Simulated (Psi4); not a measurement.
# C4H10S (1-butanethiol) at revPBE/6-31G(d) (spherical functions)

Aim: the vertical ionisation energy of C4H10S (1-butanethiol) at revPBE/6-31G* (spherical functions), from 2 runs. 

The calculation is run with Psi4 1.11.

1 further run of the same task is left out (set aside as unsound or not needed).

## (1) The system as given

C4H10S has 15 atoms, charge 0, and is taken as a singlet. SMILES: `CCCCS`. The coordinates come from a PBE0-D4/def2-TZVP relaxation. This is one conformer, not always the lowest.

Bond lengths: C1–C2 1.519 Å, C2–C3 1.521 Å, C3–C4 1.516 Å, C4–S5 1.811 Å, C1–H6 1.093 Å, C1–H7 1.092 Å, C1–H8 1.093 Å, C2–H9 1.096 Å, C2–H10 1.096 Å, C3–H11 1.096 Å, C3–H12 1.095 Å, C4–H13 1.094 Å, C4–H14 1.093 Å, S5–H15 1.343 Å. Some angles: C1–C2–C3 112.7°, C2–C3–C4 112.6°, C3–C4–S5 114.4°, C1–C2–H9 109.7°, C1–C2–H10 109.7°, C3–C2–H9 109.4°, C3–C2–H10 109.2°, C2–C1–H6 111.1°, C2–C1–H7 111.5°, C2–C1–H8 111.1°.

## (2) Energy and gradient at revPBE/6-31G(d) (spherical functions)

Contents of c4h10s.dat:

```
memory 1600 mb

molecule {
  0 1
  C
  C 1 r2
  C 2 r3 1 a3
  C 3 r4 2 a4 1 d4
  S 4 r5 3 a5 2 d5
  H 1 r6 2 a6 3 d6
  H 1 r7 6 a7 2 d7
  H 1 r8 7 a8 6 d8
  H 2 r9 1 a9 7 d9
  H 2 r10 9 a10 3 d10
  H 3 r11 4 a11 5 d11
  H 3 r12 11 a12 4 d12
  H 4 r13 3 a13 12 d13
  H 4 r14 13 a14 3 d14
  H 5 r15 4 a15 14 d15

  r2 = 1.51888
  r3 = 1.521256
  a3 = 112.6762
  r4 = 1.515915
  a4 = 112.55551
  d4 = 179.63728
  r5 = 1.811179
  a5 = 114.40897
  d5 = 177.46323
  r6 = 1.093389
  a6 = 111.10775
  d6 = -59.93326
  r7 = 1.092149
  a7 = 107.7189
  d7 = 122.43656
  r8 = 1.093431
  a8 = 107.72111
  d8 = -115.6861
  r9 = 1.096174
  a9 = 109.65937
  d9 = -58.08509
  r10 = 1.096136
  a10 = 106.05318
  d10 = 117.66747
  r11 = 1.096339
  a11 = 109.23005
  d11 = -60.74878
  r12 = 1.094796
  a12 = 106.15598
  d12 = -117.55679
  r13 = 1.093766
  a13 = 110.4918
  d13 = -62.39471
  r14 = 1.092513
  a14 = 106.8125
  d14 = 121.03909
  r15 = 1.342844
  a15 = 96.74584
  d15 = -63.17921
  units angstrom
  symmetry c1
}

set globals {
  basis                6-31G*
  reference            rks
  puream               true
  e_convergence        1e-09
  d_convergence        1e-08
  scf_type             pk
  dft_radial_points    99
  dft_spherical_points 590
}

e, wfn = gradient("revpbe", return_wfn=True)
oeprop(wfn, "MULLIKEN_CHARGES", "WIBERG_LOWDIN_INDICES", "QUADRUPOLE", title="REVPBE")
```

Run with:

```sh
psi4 -n 1 c4h10s.dat c4h10s.out
```

c4h10s.out:

```text
[...]
  Running in c1 symmetry.
[...]
  Nuclear repulsion =  223.871490979575896
[...]
  Multiplicity = 1
[...]
  Nalpha       = 25
  Nbeta        = 25
[...]
    Number of basis functions: 94
[...]
   @RKS iter   1:  -555.97410863902678   -3.24465e-02   1.01337e-02 ADIIS/DIIS
[...]
   @RKS iter  12:  -556.48558861070921   -6.93490e-12   9.82008e-09 DIIS
[...]
  @RKS Final Energy:  -556.48558861070921
   => Energetics <=
    Nuclear Repulsion Energy =            223.8714909795758956
    One-Electron Energy =               -1205.9228334675447059
    Two-Electron Energy =                 476.6349470180206822
    DFT Exchange-Correlation Energy =     -51.0691931407610937
    Empirical Dispersion Energy =           0.0000000000000000
    VV10 Nonlocal Energy =                  0.0000000000000000
    Total Energy =                       -556.4855886107092147
[...]
  -Total Gradient:
     Atom            X                  Y                   Z
    ------   -----------------  -----------------  -----------------
       1        0.000104924247    -0.000637099665     0.003313852425
       2       -0.000062598309    -0.003193563606    -0.000657097938
       3        0.000186747371     0.002380300222     0.001815273249
       4       -0.000478319662    -0.003182539685    -0.001416687330
       5        0.008590194080     0.010853110633    -0.011069414144
       6       -0.006253944263     0.003482461976     0.003343303678
       7       -0.000003705894    -0.007361027475     0.003260996264
       8        0.006152472273     0.003480859227     0.003297830750
       9       -0.006009591897    -0.004286133939    -0.002508831453
      10        0.006040658213    -0.004204239168    -0.002513430757
      11       -0.006090985278     0.003929260526     0.002832846419
      12        0.005951632852     0.003917219143     0.002590105535
[...]
 Multipole Moments:
 ------------------------------------------------------------------------------------
     Multipole            Electronic (a.u.)      Nuclear  (a.u.)        Total (a.u.)
 ------------------------------------------------------------------------------------
 L = 1.  Multiply by 2.5417464519 to convert [e a0] to [Debye]
 Dipole X            :         -0.7983360            1.1105644            0.3122283
 Dipole Y            :         -6.3678913            6.8726177            0.5047263
 Dipole Z            :          8.1199939           -8.6097508           -0.4897570
 Magnitude           :                                                    0.7694784
 L = 2.  Multiply by 1.3450342976 to convert [e a0^2] to [Debye ang]
 Quadrupole XX       :        -55.6252147           26.5269452          -29.0982694
 Quadrupole XY       :          0.1044074           -1.9318478           -1.8274403
[...]
```

Wall time 48 s (1 thread of Intel Xeon Platinum 8375C at 2.90GHz (Ice Lake), shared host); peak memory 0.87 GiB.

## (3) The doublet cation, same level

Contents of input.json:

```json
{
  "schema_name": "qcschema_input",
  "schema_version": 1,
  "molecule": {
    "schema_name": "qcschema_molecule",
    "schema_version": 2,
    "symbols": ["C", "C", "C", "C", "S", "H", "H", "H", "H", "H", "H", "H", "H", "H", "H"],
    "geometry": [-4.11487864, 0.06519555, 0.27590001, -1.60645618, 0.02929075, -1.11871787, 0.65044373, 0.17517761, 0.65592394, 3.15130729, 0.12226528, -0.74020572, 5.90199263, 0.42877886, 1.27329746, -4.26548981, -1.53237891, 1.57754337, -5.70942954, -0.03647171, -1.03046766, -4.32218159, 1.79429496, 1.38800384, -1.46982898, -1.69206077, -2.26294703, -1.52859946, 1.61174741, -2.45305348, 0.58109078, -1.4069011, 1.99177134, 0.54707571, 1.897474, 1.79750749, 3.28906832, 1.72437509, -2.03882552, 3.3319651, -1.58869275, -1.88141133, 5.52215768, -1.68752543, 2.62105013],
    "molecular_charge": 1,
    "molecular_multiplicity": 2,
    "fix_symmetry": "c1"
  },
  "driver": "gradient",
  "model": {
    "method": "revpbe",
    "basis": "6-31G*"
  },
  "keywords": {
    "reference": "uks",
    "puream": true,
    "e_convergence": 1e-09,
    "d_convergence": 1e-08,
    "scf_type": "pk",
    "dft_radial_points": 99,
    "dft_spherical_points": 590,
    "maxiter": 200,
    "scf_properties": ["WIBERG_LOWDIN_INDICES", "DIPOLE", "QUADRUPOLE"]
  }
}
```

Run with:

```sh
psi4 --qcschema input.json -n 1 --memory 1600MB
```

stdout:

```text
[...]
  Running in c1 symmetry.
[...]
  Nuclear repulsion =  223.871496178927600
[...]
  Multiplicity = 2
[...]
  Nalpha       = 25
  Nbeta        = 24
[...]
    Number of basis functions: 94
[...]
   @UKS iter   1:  -555.66711071751956    2.74552e-01   9.95727e-03 DIIS/ADIIS
[...]
   @UKS iter  17:  -556.16595075331134   -4.64979e-11   7.48216e-09 DIIS
[...]
   @S^2 Observed:                7.521688103E-01
[...]
  @UKS Final Energy:  -556.16595075331134
   => Energetics <=
    Nuclear Repulsion Energy =            223.8714961789276003
    One-Electron Energy =               -1194.9820946008148894
    Two-Electron Energy =                 465.6949551643172072
    DFT Exchange-Correlation Energy =     -50.7503074957412821
    Empirical Dispersion Energy =           0.0000000000000000
    VV10 Nonlocal Energy =                  0.0000000000000000
    Total Energy =                       -556.1659507533113356
[...]
 Multipole Moments:
 ------------------------------------------------------------------------------------
     Multipole            Electronic (a.u.)      Nuclear  (a.u.)        Total (a.u.)
 ------------------------------------------------------------------------------------
 L = 1.  Multiply by 2.5417464519 to convert [e a0] to [Debye]
 Dipole X            :         11.7648323          -10.8419884            0.9228439
 Dipole Y            :          1.0455000           -1.4146676           -0.3691676
 Dipole Z            :          1.8941613           -1.7447163            0.1494451
 Magnitude           :                                                    1.0051166
 L = 2.  Multiply by 1.3450342976 to convert [e a0^2] to [Debye ang]
 Quadrupole XX       :       -753.9200763          741.4358056          -12.4842707
 Quadrupole XY       :        -20.3812574           19.1038207           -1.2774366
[...]
  -Total Gradient:
     Atom            X                  Y                   Z
    ------   -----------------  -----------------  -----------------
       1       -0.008565245799     0.000066733232    -0.017366021742
       2        0.007034431279     0.000121803481     0.025623734677
       3        0.005223517339     0.003012559231    -0.034333825527
       4       -0.014106876939    -0.009042895614     0.018708303755
       5        0.002764714982    -0.008440261602     0.004183739253
       6        0.001688641285     0.005620343028    -0.004049560549
       7        0.005557094630    -0.001073790516     0.010432031638
       8        0.004612946354    -0.006989823175    -0.003297064779
       9       -0.002736011235     0.006453377439     0.003666014736
      10        0.000177030356    -0.005079312567     0.004472558964
      11        0.001390808949     0.005613957882    -0.004543910850
      12        0.001424078652    -0.006317040943    -0.003834367143
[...]
```

It took 86 s on 1 thread of Intel Xeon Platinum 8375C at 2.90GHz (Ice Lake), shared host; peak memory 0.88 GiB.

## (4) Results

At revPBE/6-31G* (spherical functions):

```
                                          quantity          value
                      singlet C4H10S: total energy  -556.48559 Eh
                     singlet C4H10S: dipole moment         1.96 D
                       singlet C4H10S: HOMO energy       -5.27 eV
                       singlet C4H10S: LUMO energy        0.21 eV
                     singlet C4H10S: HOMO–LUMO gap        5.48 eV
          singlet C4H10S: largest force on an atom     0.911 eV/Å
                      doublet cation: total energy  -556.16595 Eh
doublet cation: HOMO energy (highest over α and β)      -12.11 eV
 doublet cation: LUMO energy (lowest over α and β)      -11.82 eV
                              doublet cation: ⟨S²⟩          0.752
          doublet cation: largest force on an atom     1.793 eV/Å
vertical ionisation energy (to the doublet cation)       8.698 eV
```

In words: The vertical ionisation energy comes to 8.70 eV (839 kJ/mol). The largest force (singlet C4H10S) is 0.91 eV/Å: the shape isn't a stationary point for this species at this level. −ε(HOMO) before ionisation, 5.27 eV, is 3.43 eV below this ionisation energy.
